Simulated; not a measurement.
Nudged elastic band run: C$_{2}$H$_{7}$B

input.yaml

```yaml
crystal:
  periodic: [false, false, false]
  atoms:
    - { symbol: B, position_ang: [0.121764, -0.085606, 0.314778] }
    - { symbol: H, position_ang: [-0.104092, -0.271337, 1.47056] }
    - { symbol: C, position_ang: [1.608899, 0.067183, -0.125271] }
    - { symbol: H, position_ang: [2.056825, -0.929921, -0.108089] }
    - { symbol: H, position_ang: [1.752063, 0.459977, -1.126154] }
    - { symbol: H, position_ang: [2.199714, 0.652206, 0.573486] }
    - { symbol: C, position_ang: [-1.0895, -0.012934, -0.66327] }
    - { symbol: H, position_ang: [-1.8398, -0.771084, -0.457446] }
    - { symbol: H, position_ang: [-1.597492, 0.938723, -0.48816] }
    - { symbol: H, position_ang: [-0.83198, -0.047305, -1.716235] }
basis:
  gaussian: { orbitals: def2-mTZVP }
hamiltonian:
  xc: { name: BHLYP }
neb:
  order_check: false
  images: 5
  f_tol: 0.05
  max_iterations: 60
  final_atoms:
    - { symbol: B, position_ang: [-1.98354149, -0.1268433, 0.78260076] }
    - { symbol: H, position_ang: [1.65018513, 0.17047723, 1.06563438] }
    - { symbol: C, position_ang: [2.29105521, 0.09523896, 0.19655489] }
    - { symbol: H, position_ang: [2.17039916, -0.87880229, -0.25988242] }
    - { symbol: H, position_ang: [2.02898036, 0.86564726, -0.5168917] }
    - { symbol: H, position_ang: [3.32248297, 0.2237579, 0.4983711] }
    - { symbol: C, position_ang: [-1.83019572, -0.09370459, -0.73730577] }
    - { symbol: H, position_ang: [-2.42506237, -0.88021101, -1.20076057] }
    - { symbol: H, position_ang: [-2.16003685, 0.86523216, -1.1360629] }
    - { symbol: H, position_ang: [-0.7878654, -0.24089032, -1.01805877] }
  initial_path:
    images:
      - { positions_ang: [[0.121764, -0.085606, 0.314778], [-0.104092, -0.271337, 1.47056], [1.608899, 0.067183, -0.125271], [2.056825, -0.929921, -0.108089], [1.752063, 0.459977, -1.126154], [2.199714, 0.652206, 0.573486], [-1.0895, -0.012934, -0.66327], [-1.8398, -0.771084, -0.457446], [-1.597492, 0.938723, -0.48816], [-0.83198, -0.047305, -1.716235]] }
      - { positions_ang: [[0.08096291, -0.05536312, 0.20962387], [0.14905704, -0.17392808, 1.38862107], [1.66883034, 0.04392731, -0.01853919], [2.07531971, -0.9710669, -0.05787608], [1.72070432, 0.47011707, -1.01440986], [2.31974304, 0.61491988, 0.6423847], [-1.18766387, -0.0084349, -0.71036395], [-1.8766868, -0.82163201, -0.49229613], [-1.72622351, 0.92204791, -0.49714016], [-0.94764219, -0.02068516, -1.77580526]] }
      - { positions_ang: [[0.04016182, -0.02512023, 0.10446973], [0.40220609, -0.07651916, 1.30668213], [1.72876168, 0.02067161, 0.08819262], [2.09381442, -1.0122128, -0.00766315], [1.68934564, 0.48025715, -0.90266572], [2.43977208, 0.57763377, 0.71128341], [-1.28582773, -0.0039358, -0.75745791], [-1.9135736, -0.87218002, -0.52714627], [-1.85495502, 0.90537282, -0.50612032], [-1.06330438, 0.00593468, -1.83537553]] }
      - { positions_ang: [[-0.00063926, 0.00512265, -0.0006844], [0.65535513, 0.02088975, 1.2247432], [1.78869303, -0.00258408, 0.19492443], [2.11230913, -1.0533587, 0.04254977], [1.65798696, 0.49039722, -0.79092158], [2.55980112, 0.54034765, 0.78018211], [-1.3839916, 0.00056329, -0.80455186], [-1.9504604, -0.92272803, -0.5619964], [-1.98368653, 0.88869773, -0.51510048], [-1.17896657, 0.03255452, -1.89494579]] }
      - { positions_ang: [[-0.66160667, -0.038866, 0.26041065], [0.98696513, 0.07075224, 1.17170693], [1.95614709, 0.0300236, 0.19546792], [2.13167247, -0.99517323, -0.05826096], [1.78165143, 0.61548057, -0.69957829], [2.8140284, 0.43481773, 0.68624511], [-1.5327263, -0.03085933, -0.7821365], [-2.10866106, -0.90855569, -0.77491779], [-2.04246997, 0.88087587, -0.72208795], [-1.04859951, -0.05859376, -1.60265011]] }
      - { positions_ang: [[-1.32257408, -0.08285465, 0.52150571], [1.31857513, 0.12061474, 1.11867066], [2.12360115, 0.06263128, 0.1960114], [2.15103582, -0.93698776, -0.15907169], [1.90531589, 0.74056391, -0.608235], [3.06825569, 0.32928782, 0.59230811], [-1.68146101, -0.06228196, -0.75972113], [-2.26686172, -0.89438335, -0.98783918], [-2.10125341, 0.87305401, -0.92907543], [-0.91823245, -0.14974204, -1.31035444]] }
      - { positions_ang: [[-1.98354149, -0.1268433, 0.78260076], [1.65018513, 0.17047723, 1.06563438], [2.29105521, 0.09523896, 0.19655489], [2.17039916, -0.87880229, -0.25988242], [2.02898036, 0.86564726, -0.5168917], [3.32248297, 0.2237579, 0.4983711], [-1.83019572, -0.09370459, -0.73730577], [-2.42506237, -0.88021101, -1.20076057], [-2.16003685, 0.86523216, -1.1360629], [-0.7878654, -0.24089032, -1.01805877]] }
```

Command:

```bash
$ dft run input.yaml --threads 1 --pin off --max-ram 2048MiB --backend cpu --events-out ev --progress --plain --runs-dir out
```

Output, in part (warnings, iteration lines, the closing report on the highest movable image, with atoms numbered from 0):

```
NEB end point (image 0): max|allowed force component| = 2.124e-2 eV/Å (the criterion of neb.relax_end_points is 1.000e-2)
NEB end point (image 6): max|allowed force component| = 2.902e-2 eV/Å (the criterion of neb.relax_end_points is 1.000e-2)
NEB iter   1: max|band force component| = 7.762e0 eV/Å  barrier→ = 6.2379 eV  barrier← = 2.9596 eV  Δτ_max = 0.2000 Å  (170 SCF iters)
NEB iter   2: max|band force component| = 4.966e0 eV/Å  barrier→ = 4.3357 eV  barrier← = 1.0575 eV  Δτ_max = 0.1969 Å  (144 SCF iters)
NEB iter   3: max|band force component| = 3.420e0 eV/Å  barrier→ = 5.6495 eV  barrier← = 2.3712 eV  Δτ_max = 0.1948 Å  (140 SCF iters)
NEB iter   4: max|band force component| = 1.904e0 eV/Å  barrier→ = 5.0752 eV  barrier← = 1.7970 eV  Δτ_max = 0.2000 Å  (134 SCF iters)
NEB iter   5: max|band force component| = 1.327e0 eV/Å  barrier→ = 4.9057 eV  barrier← = 1.6275 eV  Δτ_max = 0.2000 Å  (136 SCF iters)
NEB iter   6: max|band force component| = 1.207e0 eV/Å  barrier→ = 4.6790 eV  barrier← = 1.4008 eV  Δτ_max = 0.1862 Å  (133 SCF iters)
NEB iter   7: max|band force component| = 1.858e0 eV/Å  barrier→ = 4.3508 eV  barrier← = 1.0726 eV  Δτ_max = 0.1008 Å  (133 SCF iters)
NEB iter   8: max|band force component| = 7.515e-1 eV/Å  barrier→ = 4.2785 eV  barrier← = 1.0003 eV  Δτ_max = 0.2000 Å  (130 SCF iters)
NEB iter   9: max|band force component| = 9.838e-1 eV/Å  barrier→ = 3.9179 eV  barrier← = 0.6396 eV  CI = image 3  Δτ_max = 0.2000 Å  (134 SCF iters)
NEB iter  10: max|band force component| = 1.129e0 eV/Å  barrier→ = 4.3907 eV  barrier← = 1.1124 eV  CI = image 3  Δτ_max = 0.1004 Å  (128 SCF iters)
NEB iter  11: max|band force component| = 9.898e-1 eV/Å  barrier→ = 4.4533 eV  barrier← = 1.1751 eV  CI = image 3  Δτ_max = 0.2000 Å  (119 SCF iters)
NEB iter  12: max|band force component| = 1.155e0 eV/Å  barrier→ = 4.5585 eV  barrier← = 1.2803 eV  CI = image 3  Δτ_max = 0.0996 Å  (126 SCF iters)
NEB iter  13: max|band force component| = 9.588e-1 eV/Å  barrier→ = 4.5616 eV  barrier← = 1.2833 eV  CI = image 3  Δτ_max = 0.0920 Å  (124 SCF iters)
NEB iter  14: max|band force component| = 4.298e-1 eV/Å  barrier→ = 4.5738 eV  barrier← = 1.2955 eV  CI = image 3  Δτ_max = 0.0412 Å  (124 SCF iters)
NEB iter  15: max|band force component| = 1.202e-1 eV/Å  barrier→ = 4.5624 eV  barrier← = 1.2842 eV  CI = image 3  Δτ_max = 0.0366 Å  (120 SCF iters)
NEB iter  16: max|band force component| = 4.896e-2 eV/Å  barrier→ = 4.5607 eV  barrier← = 1.2824 eV  CI = image 3  Δτ_max = 0.0485 Å  (120 SCF iters)
NEB iter  17: max|band force component| = 2.409e-1 eV/Å  barrier→ = 4.5585 eV  barrier← = 1.2802 eV  CI = image 3  Δτ_max = 0.0243 Å  (26 SCF iters)
NEB iter  18: max|band force component| = 2.925e-1 eV/Å  barrier→ = 4.5571 eV  barrier← = 1.2788 eV  CI = image 3  Δτ_max = 0.0487 Å  (121 SCF iters)
NEB iter  19: max|band force component| = 2.709e-1 eV/Å  barrier→ = 4.5538 eV  barrier← = 1.2756 eV  CI = image 3  Δτ_max = 0.0974 Å  (119 SCF iters)
NEB iter  20: max|band force component| = 2.921e-1 eV/Å  barrier→ = 4.5473 eV  barrier← = 1.2690 eV  CI = image 3  Δτ_max = 0.0974 Å  (120 SCF iters)
NEB iter  21: max|band force component| = 3.238e-1 eV/Å  barrier→ = 4.5419 eV  barrier← = 1.2636 eV  CI = image 3  Δτ_max = 0.0974 Å  (120 SCF iters)
NEB iter  22: max|band force component| = 1.742e-1 eV/Å  barrier→ = 4.5394 eV  barrier← = 1.2612 eV  CI = image 3  Δτ_max = 0.1229 Å  (120 SCF iters)
NEB iter  23: max|band force component| = 1.016e-1 eV/Å  barrier→ = 4.5388 eV  barrier← = 1.2606 eV  CI = image 3  Δτ_max = 0.0520 Å  (119 SCF iters)
NEB iter  24: max|band force component| = 6.530e-2 eV/Å  barrier→ = 4.5384 eV  barrier← = 1.2601 eV  CI = image 3  Δτ_max = 0.0366 Å  (121 SCF iters)
NEB iter  25: max|band force component| = 7.457e-2 eV/Å  barrier→ = 4.5382 eV  barrier← = 1.2600 eV  CI = image 3  Δτ_max = 0.0183 Å  (119 SCF iters)
NEB iter  26: max|band force component| = 1.136e-1 eV/Å  barrier→ = 4.5382 eV  barrier← = 1.2600 eV  CI = image 3  Δτ_max = 0.0092 Å  (107 SCF iters)
NEB iter  27: max|band force component| = 1.071e-2 eV/Å  barrier→ = 4.5382 eV  barrier← = 1.2600 eV  CI = image 3  Δτ_max = 0.0000 Å  (231 SCF iters)
Total energy: -2858.95760395 eV, -105.0647540741 hartree
Atom 0 at    -0.388241    -0.177303     0.720836 Å, force     0.000093    -0.002475     0.000502 eV/Å
Atom 1 at     0.787686    -0.006277     1.140341 Å, force     0.000243     0.005021     0.002108 eV/Å
Atom 2 at     1.526463     0.138716     0.008518 Å, force     0.002686    -0.007895    -0.001030 eV/Å
Atom 3 at     1.641169    -0.779382    -0.548310 Å, force     0.001493     0.002153    -0.000329 eV/Å
Atom 4 at     1.318979     0.983349    -0.630389 Å, force    -0.001580     0.001446     0.000941 eV/Å
Atom 5 at     2.406762     0.326748     0.609405 Å, force    -0.000085     0.000583    -0.000367 eV/Å
Atom 6 at    -1.106388    -0.159730    -0.647363 Å, force    -0.003373    -0.000929    -0.002962 eV/Å
Atom 7 at    -2.109328    -0.561604    -0.579948 Å, force     0.000861    -0.000117    -0.000375 eV/Å
Atom 8 at    -1.215173     0.888792    -0.934803 Å, force     0.000528     0.001528    -0.000101 eV/Å
Atom 9 at    -0.585528    -0.653408    -1.464088 Å, force    -0.000866     0.000687     0.001613 eV/Å
Dipole moment:     0.230210     0.078524    -0.424079 e Å
```

It converged. The band force fell under the threshold earlier too, but the program's further tests of the path sent the band on. Neighbouring images differ by up to 3.7 eV, so the band resolves the path poorly. A vibrational analysis at the climbing image gives one clearly imaginary mode, 1320i cm⁻¹: a first-order saddle point. The orbitals stay closed-shell, which can raise the energy where a bond breaks towards radicals; this wasn't checked here.

Final band (atoms are numbered from 1 in the order of the input):

```
image  path coordinate (Å)  energy (eV)  B1–H2 (Å)  B1–C3 (Å)  H2–C3 (Å)
    0                 0.00         0.00       1.19       1.56       2.37
    1                 0.84         0.01       1.19       1.56       2.38
    2                 1.68         0.88       1.14       1.58       2.03
    3                 2.52         4.54       1.26       2.07       1.36
    4                 3.60         3.41       2.23       3.00       1.09
    5                 4.67         3.28       3.13       3.81       1.08
    6                 5.75         3.28       3.66       4.32       1.08
```

The run took 4.4 min on 1 thread of Arm Neoverse V2, with other jobs on the host, peak memory 0.13 GiB.
